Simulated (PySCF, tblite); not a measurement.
# C₂HNS: Lewis adducts, NMR shifts, part 3 of 3

tblite 0.8.0 and PySCF 2.14.0. Atoms count from 0.

## (18) Single point (C2HFNS−): wB97X-D3(BJ)/ma-def2-TZVP

Geometry: PBE0-D3(BJ)/ma-def2-SVP.

What the job is given:

```
{"job": {"kind": "sp", "xc": "wB97X", "basis": "ma-def2-TZVP", "d3": "d3bj", "grid": 2}, "charge": -1, "multiplicity": 1}
N      2.000807    -0.257122    -0.409679
C      0.901042    -0.109481    -0.067261
C     -0.497571     0.118461     0.333310
S     -1.600529    -1.100357    -0.307694
H     -0.766988     1.139214     0.003557
F     -0.470541     0.218594     1.761268
```

Output:

```text
coarse grid: 6568 points
cycle   1  E = -629.6408420854  dE =  4.927e-01  |g| = 8.289e-01  |ddm| = 2.069e+00
cycle   2  E = -629.5680830254  dE =  7.276e-02  |g| = 1.127e+00  |ddm| = 1.914e+00
cycle   3  E = -629.7990048392  dE = -2.309e-01  |g| = 1.199e-01  |ddm| = 7.821e-01
cycle   4  E = -629.8016817278  dE = -2.677e-03  |g| = 6.272e-02  |ddm| = 1.547e-01
cycle   5  E = -629.8024771776  dE = -7.954e-04  |g| = 1.397e-02  |ddm| = 7.960e-02
cycle   6  E = -629.8025302377  dE = -5.306e-05  |g| = 6.639e-03  |ddm| = 3.877e-02
cycle   7  E = -629.8025423066  dE = -1.207e-05  |g| = 1.524e-03  |ddm| = 1.614e-02
cycle   8  E = -629.8025439400  dE = -1.633e-06  |g| = 6.756e-04  |ddm| = 7.419e-03
final grid: 62136 points
cycle   9  E = -629.8022845588  dE = -3.629e-05  |g| = 4.499e-03  |ddm| = 5.591e-02
cycle  10  E = -629.8022847105  dE = -1.517e-07  |g| = 4.482e-03  |ddm| = 5.914e-03
cycle  11  E = -629.8022876746  dE = -2.964e-06  |g| = 4.667e-04  |ddm| = 3.109e-03
cycle  12  E = -629.8022877074  dE = -3.279e-08  |g| = 2.451e-04  |ddm| = 6.014e-04
cycle  13  E = -629.8022877203  dE = -1.288e-08  |g| = 6.790e-05  |ddm| = 4.211e-04
cycle  14  E = -629.8022877214  dE = -1.159e-09  |g| = 3.859e-05  |ddm| = 2.461e-04
converged SCF energy = -629.8022877214
```

Wall time 6 s (1 thread of Arm Neoverse V1, shared host); peak memory 0.69 GiB.

## (19) Single point (C2HFNS−): wB97X-D3(BJ)/ma-def2-TZVP in dichloromethane

Geometry: PBE0-D3(BJ)/ma-def2-SVP.

What the job is given:

```
{"job": {"kind": "sp", "xc": "wB97X", "basis": "ma-def2-TZVP", "d3": "d3bj", "grid": 2, "solvent": "dichloromethane"}, "charge": -1, "multiplicity": 1}
N      2.000807    -0.257122    -0.409679
C      0.901042    -0.109481    -0.067261
C     -0.497571     0.118461     0.333310
S     -1.600529    -1.100357    -0.307694
H     -0.766988     1.139214     0.003557
F     -0.470541     0.218594     1.761268
```

Output:

```text
final grid: 62136 points
cycle   1  E = -629.8822859098  dE = -1.531e-03  |g| = 2.078e-02  |ddm| = 4.773e-01
cycle   2  E = -629.8824412400  dE = -1.553e-04  |g| = 1.341e-02  |ddm| = 1.310e-01
cycle   3  E = -629.8824810616  dE = -3.982e-05  |g| = 4.959e-03  |ddm| = 3.856e-02
cycle   4  E = -629.8824891258  dE = -8.064e-06  |g| = 2.913e-03  |ddm| = 2.978e-02
cycle   5  E = -629.8824918396  dE = -2.714e-06  |g| = 5.750e-04  |ddm| = 1.629e-02
cycle   6  E = -629.8824920530  dE = -2.134e-07  |g| = 2.747e-04  |ddm| = 6.414e-03
cycle   7  E = -629.8824920874  dE = -3.437e-08  |g| = 1.030e-04  |ddm| = 2.169e-03
cycle   8  E = -629.8824920972  dE = -9.866e-09  |g| = 3.515e-05  |ddm| = 1.617e-03
converged SCF energy = -629.8824920972
```

It took 5.2 s on 1 thread of Arm Neoverse V1, shared host; peak memory 0.75 GiB.

## (20) Lewis adducts: wB97X-D3(BJ)/ma-def2-TZVP

This step combines the energies above: geometries from PBE0-D3(BJ)/ma-def2-SVP, zero-point and thermal terms from PBE0-D3(BJ)/ma-def2-SVP.

What the job is given:

```
{"job": {"kind": "la", "atoms": [2], "partners": ["H-", "F-"], "geom": {"xc": "PBE0", "basis": "ma-def2-SVP", "d3": "d3bj", "grid": 1}, "hess": 1, "level": {"xc": "wB97X", "basis": "ma-def2-TZVP", "d3": "d3bj", "solvents": ["dichloromethane"]}}, "charge": 0, "multiplicity": 1}
N      2.046251    -0.210602    -0.141396
C      0.897936    -0.060915    -0.064506
C     -0.512877     0.141293     0.032179
S     -1.595307    -1.059981     0.028565
H     -0.818421     1.196292     0.113087
```

Output (the driver's rows laid out field by field):

```text
Lewis adducts, wB97X-D3(BJ)/ma-def2-TZVP // PBE0-D3(BJ)/ma-def2-SVP

row 1
  formula                 C2H2NS
  charge                  -1
  multiplicity            1
  smiles                  N#CC[S-]
  kept                    yes
  pieces                  1
  point_group             Cs
  partner                 H-
  start_atom              2
  bound_to                2 C 1.106
  nearest                 2 C 1.106
  parent_bonds_kept       yes
  electronic              418.75
  enthalpy                395.42
  free_energy             364.33
  solution                dichloromethane 311.76
  partner_charge          0.143

row 2
  formula                 C2HFNS
  charge                  -1
  multiplicity            1
  smiles                  N#C[C@H](F)[S-]
  kept                    yes
  pieces                  1
  point_group             C1
  partner                 F-
  start_atom              2
  bound_to                2 C 1.432
  nearest                 2 C 1.432
  parent_bonds_kept       yes
  electronic              231.23
  enthalpy                226.5
  free_energy             190.11
  solution                dichloromethane 92.45
  partner_charge          -0.387
```

It took 3.1 min on 1 thread of Arm Neoverse V1, shared host.

Some single points behind these values are not shown above.

Energy given off on binding (kJ/mol, gas phase, 298 K for the thermal columns):

| partner | nearest atom | electronic | enthalpy | free energy |
| --- | --- | --- | --- | --- |
| H- | C2, 1.11 Å | 418.8 | 395.4 | 364.3 |
| F- | C2, 1.43 Å | 231.2 | 226.5 | 190.1 |

Enthalpies in a continuum (kJ/mol, same sign): dichloromethane: H- 311.8, F- 92.5.

## (21) NMR shifts: GIAO PBE0/pcSseg-1

What the job is given:

```
{"job": {"kind": "nmr", "xc": "PBE0", "basis": "pcSseg-1", "pop": false}, "charge": 0, "multiplicity": 1}
N      2.046251    -0.210602    -0.141396
C      0.897936    -0.060915    -0.064506
C     -0.512877     0.141293     0.032179
S     -1.595307    -1.059981     0.028565
H     -0.818421     1.196292     0.113087
```

Level: GIAO PBE0/pcSseg-1 NMR shielding, non-relativistic, gas phase.

Output:

```text
coarse grid: 5480 points
cycle   1  E = -529.2982437161  dE =  5.223e-01  |g| = 4.160e-01  |ddm| = 2.371e+00
cycle   2  E = -529.0817743345  dE =  2.165e-01  |g| = 1.062e+00  |ddm| = 1.223e+00
cycle   3  E = -529.3446000133  dE = -2.628e-01  |g| = 4.945e-02  |ddm| = 8.142e-01
cycle   4  E = -529.3446557991  dE = -5.579e-05  |g| = 4.930e-02  |ddm| = 1.031e-01
cycle   5  E = -529.3452840608  dE = -6.283e-04  |g| = 9.514e-03  |ddm| = 5.185e-02
cycle   6  E = -529.3453089391  dE = -2.488e-05  |g| = 1.349e-03  |ddm| = 1.150e-02
cycle   7  E = -529.3453093561  dE = -4.170e-07  |g| = 3.940e-04  |ddm| = 1.805e-03
final grid: 50528 points
cycle   8  E = -529.3707043780  dE =  1.154e-06  |g| = 7.829e-03  |ddm| = 1.730e-02
cycle   9  E = -529.3706458453  dE =  5.853e-05  |g| = 1.598e-02  |ddm| = 2.399e-02
cycle  10  E = -529.3707215683  dE = -7.572e-05  |g| = 6.240e-04  |ddm| = 1.748e-02
cycle  11  E = -529.3707216765  dE = -1.082e-07  |g| = 1.216e-04  |ddm| = 8.031e-04
cycle  12  E = -529.3707216805  dE = -4.028e-09  |g| = 4.743e-05  |ddm| = 1.811e-04
cycle  13  E = -529.3707216807  dE = -2.038e-10  |g| = 4.309e-05  |ddm| = 5.402e-05
cycle  14  E = -529.3707216812  dE = -4.189e-10  |g| = 4.475e-06  |ddm| = 3.465e-05
converged SCF energy = -529.3707216812

GIAO shielding tensors (ppm)
atom      isotropic    diamagn.    paramagn.     s11        s22        s33       span
  0 N      -65.575     337.562    -403.137   -192.695   -187.587    183.556    376.252
  1 C       63.979     261.224    -197.244    -53.717    -44.105    289.760    343.477
  2 C      -41.753     255.257    -297.010   -218.020    -57.548    150.307    368.327
  3 S    -1087.205    1054.253   -2141.458  -3409.141   -650.120    797.647   4206.788
  4 H       20.932      27.686      -6.753     18.623     19.756     24.418      5.794
```

It took 2.3 s on 1 thread of Arm Neoverse V1, shared host.

No reference compound was run at this level, so shieldings alone are listed.

| atoms | environment | σ (ppm) |
| --- | --- | --- |
| C2 | thiocarbonyl carbon | -41.8 |
| C1 | nitrile carbon | 64.0 |
| H4 | hydrogen on a thiocarbonyl carbon | 20.93 |
| N0 | nitrile nitrogen | -65.6 |
| S3 | thione sulfur | -1087 |

## (22) NMR shifts (C₂H₂NS−): GIAO PBE0/pcSseg-1

What the job is given:

```
{"job": {"kind": "nmr", "xc": "PBE0", "basis": "pcSseg-1", "pop": false}, "charge": -1, "multiplicity": 1}
N      2.014733    -0.280087     0.044386
C      0.873317    -0.107275    -0.091279
C     -0.554643     0.129067    -0.271484
S     -1.635060    -1.191422     0.385433
H     -0.768893     1.103011     0.206434
H     -0.708724     0.276425    -1.356557
```

Level: GIAO PBE0/pcSseg-1 NMR shielding, non-relativistic, gas phase.

Output:

```text
coarse grid: 6104 points
cycle   1  E = -529.9469694316  dE =  2.924e-01  |g| = 5.084e-01  |ddm| = 2.359e+00
cycle   2  E = -529.8454979742  dE =  1.015e-01  |g| = 8.824e-01  |ddm| = 1.905e+00
cycle   3  E = -530.0161749838  dE = -1.707e-01  |g| = 1.994e-01  |ddm| = 1.011e+00
cycle   4  E = -530.0257978922  dE = -9.623e-03  |g| = 4.145e-02  |ddm| = 2.403e-01
cycle   5  E = -530.0260953753  dE = -2.975e-04  |g| = 1.161e-02  |ddm| = 4.093e-02
cycle   6  E = -530.0261282992  dE = -3.292e-05  |g| = 3.526e-03  |ddm| = 1.747e-02
cycle   7  E = -530.0261313724  dE = -3.073e-06  |g| = 9.948e-04  |ddm| = 4.521e-03
final grid: 55904 points
cycle   8  E = -530.0513389354  dE = -8.309e-06  |g| = 5.865e-03  |ddm| = 1.733e-02
cycle   9  E = -530.0513328856  dE =  6.050e-06  |g| = 7.535e-03  |ddm| = 1.417e-02
cycle  10  E = -530.0513473765  dE = -1.449e-05  |g| = 5.648e-04  |ddm| = 8.996e-03
cycle  11  E = -530.0513474366  dE = -6.003e-08  |g| = 3.094e-04  |ddm| = 7.445e-04
cycle  12  E = -530.0513474567  dE = -2.014e-08  |g| = 4.202e-05  |ddm| = 2.197e-04
cycle  13  E = -530.0513474571  dE = -3.690e-10  |g| = 1.458e-05  |ddm| = 4.437e-05
converged SCF energy = -530.0513474571

GIAO shielding tensors (ppm)
atom      isotropic    diamagn.    paramagn.     s11        s22        s33       span
  0 N       -6.668     342.476    -349.144   -165.486   -127.646    273.128    438.613
  1 C       51.586     260.790    -209.204    -74.736    -62.478    291.972    366.708
  2 C      165.083     245.912     -80.829    146.922    167.797    180.530     33.608
  3 S      632.011    1055.179    -423.168    455.076    474.869    966.088    511.012
  4 H       28.038      28.766      -0.728     21.133     27.876     35.104     13.971
  5 H       28.039      28.432      -0.392     21.135     27.877     35.106     13.971
```

Wall time 2.7 s (1 thread of Arm Neoverse V1, shared host).

No reference compound was run at this level, so shieldings alone are listed. Atoms listed in one row are averaged.

```csv
atoms,environment,σ (ppm)
C1,nitrile carbon,51.6
C2,"sp3 CH2 bonded to S, α to a nitrile",165.1
"H4, H5","hydrogen on an sp3 CH2 bonded to S, α to a nitrile",28.04
N0,nitrile nitrogen,-6.7
S3,sulfur bonded to C,632
```

## (23) NMR shifts (C₂HFNS−): GIAO PBE0/pcSseg-1

What the job is given:

```
{"job": {"kind": "nmr", "xc": "PBE0", "basis": "pcSseg-1", "pop": false}, "charge": -1, "multiplicity": 1}
N      2.000807    -0.257122    -0.409679
C      0.901042    -0.109481    -0.067261
C     -0.497571     0.118461     0.333310
S     -1.600529    -1.100357    -0.307694
H     -0.766988     1.139214     0.003557
F     -0.470541     0.218594     1.761268
```

With the program's defaults for keys left out, this is: GIAO PBE0/pcSseg-1 NMR shielding, non-relativistic, gas phase.

Output:

```text
coarse grid: 6568 points
cycle   1  E = -629.0562570522  dE =  4.772e-01  |g| = 6.823e-01  |ddm| = 2.409e+00
cycle   2  E = -628.8551789566  dE =  2.011e-01  |g| = 1.224e+00  |ddm| = 1.757e+00
cycle   3  E = -629.1492688610  dE = -2.941e-01  |g| = 2.252e-01  |ddm| = 1.096e+00
cycle   4  E = -629.1596569099  dE = -1.039e-02  |g| = 7.070e-02  |ddm| = 2.068e-01
cycle   5  E = -629.1605784523  dE = -9.215e-04  |g| = 2.087e-02  |ddm| = 6.035e-02
cycle   6  E = -629.1606772152  dE = -9.876e-05  |g| = 2.828e-03  |ddm| = 2.056e-02
cycle   7  E = -629.1606786212  dE = -1.406e-06  |g| = 9.845e-04  |ddm| = 3.007e-03
final grid: 62136 points
cycle   8  E = -629.1985373619  dE = -1.687e-05  |g| = 6.293e-03  |ddm| = 1.848e-02
cycle   9  E = -629.1985288118  dE =  8.550e-06  |g| = 9.052e-03  |ddm| = 1.236e-02
cycle  10  E = -629.1985456768  dE = -1.687e-05  |g| = 4.427e-04  |ddm| = 7.937e-03
cycle  11  E = -629.1985457002  dE = -2.341e-08  |g| = 2.992e-04  |ddm| = 6.658e-04
cycle  12  E = -629.1985457170  dE = -1.676e-08  |g| = 1.027e-04  |ddm| = 2.389e-04
cycle  13  E = -629.1985457191  dE = -2.136e-09  |g| = 2.585e-05  |ddm| = 7.450e-05
cycle  14  E = -629.1985457193  dE = -1.544e-10  |g| = 5.816e-06  |ddm| = 4.152e-05
converged SCF energy = -629.1985457193

GIAO shielding tensors (ppm)
atom      isotropic    diamagn.    paramagn.     s11        s22        s33       span
  0 N      -13.433     341.457    -354.891   -160.010   -105.348    225.058    385.068
  1 C       58.786     261.758    -202.972    -68.281    -48.412    293.052    361.333
  2 C       86.908     240.255    -153.347     11.765    105.776    143.183    131.419
  3 S      517.378    1055.704    -538.326    239.487    582.199    730.448    490.960
  4 H       24.284      27.926      -3.642     19.724     23.471     29.657      9.933
  5 F      321.434     475.171    -153.737    241.884    296.254    426.165    184.281
```

Wall time 3.8 s (1 thread of Arm Neoverse V1, shared host); peak memory 0.44 GiB.

No reference compound was run at this level, so shieldings alone are listed.

| atoms | environment | σ (ppm) |
| --- | --- | --- |
| C1 | carbon bonded to C, N | 58.8 |
| C2 | carbon bonded to C, F, S, H | 86.9 |
| H4 | hydrogen on a carbon bonded to C, F, S | 24.28 |
| N0 | nitrogen bonded to C | -13.4 |
| S3 | sulfur bonded to C | 517 |
| F5 | fluorine bonded to C | 321.4 |

## (24) Spectra of the species

What the job is given:

```
{"job": {"kind": "la", "atoms": [2], "partners": ["H-", "F-"], "geom": {"xc": "PBE0", "basis": "ma-def2-SVP", "d3": "d3bj", "grid": 1}, "hess": 1, "level": {"xc": "wB97X", "basis": "ma-def2-TZVP", "d3": "d3bj", "solvents": ["dichloromethane"]}, "spectra": true}, "charge": 0, "multiplicity": 1}
N      2.046251    -0.210602    -0.141396
C      0.897936    -0.060915    -0.064506
C     -0.512877     0.141293     0.032179
S     -1.595307    -1.059981     0.028565
H     -0.818421     1.196292     0.113087
```

Output:

```text
nmr N#CC=S +0: GIAO PBE0/pcSseg-1 NMR shielding, non-relativistic, gas phase
nmr N#CC[S-] -1: GIAO PBE0/pcSseg-1 NMR shielding, non-relativistic, gas phase
nmr N#C[C@H](F)[S-] -1: GIAO PBE0/pcSseg-1 NMR shielding, non-relativistic, gas phase
```

Run time: 8.9 s. Hardware: 1 thread of Arm Neoverse V1, shared host; peak memory 0.44 GiB.

This step only lists the spectra that were run on the species above.

## (25) What came out

What follows sums up all 3 parts.

| quantity | value |
| --- | --- |
| strongest single infrared mode (GFN2-xTB) | 2335 cm⁻¹, 48 km/mol |
| zero-point energy (GFN2-xTB) | 14.8 kcal/mol |
| point group | Cs |
| rotational constants (main isotopes) | 43.21, 3.19, 2.97 GHz |
| potential on the surface of density 0.002 e/bohr³, 1st and 99th percentile | -1.37 V and 1.91 V |
| binding enthalpy (−ΔH), H- (wB97X-D3(BJ)/ma-def2-TZVP) | 395.4 kJ/mol |
| binding enthalpy (−ΔH), F- (wB97X-D3(BJ)/ma-def2-TZVP) | 226.5 kJ/mol |
| shieldings of C, H, N, S (PBE0/pcSseg-1) | C2 -41.8, C1 64.0, H4 20.9, N0 -65.6, S3 -1087.2 ppm |

**Reading.** No mode is imaginary among the 9: a minimum at this level. The strongest single mode, at 2335 cm⁻¹, moves mainly C1 and N0. GFN2-xTB is a fitted tight-binding method: band positions and strengths are rough. Its intensities can rank the bands wrongly. The optimisation took 3 steps and gained 0.031 eV; among the close pairs (by a distance rule), C1–C2 changed most, from 1.402 to 1.429 Å (PBE0/ma-def2-SVP). By nearest atom (wB97X/ma-def2-TZVP), the HOMO sits on S3 86 % and the LUMO on S3 45 %; C2 30 %. At wB97X-D3(BJ)/ma-def2-TZVP the binding enthalpy (−ΔH) runs from 226.5 kJ/mol (F-) to 395.4 kJ/mol (H-). At PBE0/pcSseg-1: The largest span, 4207 ppm, is at S3, where the paramagnetic term is -2141 ppm.
